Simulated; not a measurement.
Input file for the program: R-CCSD(T)/aug-cc-pVTZ on CH4 (SMILES C).

Input:
```yaml
crystal:
  periodic: [false, false, false]
  atoms:
    - {symbol: C, position_ang: [0.03190326, 0.02945807, -0.07735461]}
    - {symbol: H, position_ang: [-0.97734099, -0.28654657, 0.18376286]}
    - {symbol: H, position_ang: [0.26346853, 0.96972907, 0.42142123]}
    - {symbol: H, position_ang: [0.74163091, -0.73660622, 0.23239895]}
    - {symbol: H, position_ang: [0.09864521, 0.16842008, -1.15532657]}
basis:
  gaussian:
    orbitals: aug-cc-pVTZ
magnetization: {spin_polarized: false}
correlation: {method: ccsd_t, electrons: outside_noble_gas}
scf: {lower_state_search: off}
```

The head of its log:

```
WARN dft: RAYON_NUM_THREADS=1 ignored (pool sized by the plan → 1); use --threads N
Functional definition: HF
these checks for a lower state are left out or cut short: stability, starts, cluster_reference, orbital_swaps, neighbouring_geometries, increment
integrals: 0.28 GiB planned
754 factors; integrals over basis functions are off by at most 1.2e-3 eV
mean field: 0.20 GiB planned
mean field evaluation 1: about -1092.8180 eV, gradient 2.5e1 eV
mean field evaluation 2: about -1092.8180 eV, gradient 2.5e1 eV
mean field evaluation 4: about -1094.2544 eV, gradient 1.5e0 eV
mean field evaluation 8: about -1094.2668 eV, gradient 2.2e-4 eV
mean field -1094.26677737 eV, -40.2135623477 hartree, gradient 3.4e-7 eV, S^2 0.000000; 0 other end points of the search recorded, 0 dependent functions left out
1 core orbitals not correlated
reference -1094.26677737 eV, -40.2135623477 hartree; 4, 4 occupied and 133, 133 virtual orbitals, 754 factors
```

Q: Give the final energy of this run.

A: -40.4409 hartree (reference determinant -40.2136, T1 diagnostic 0.008).
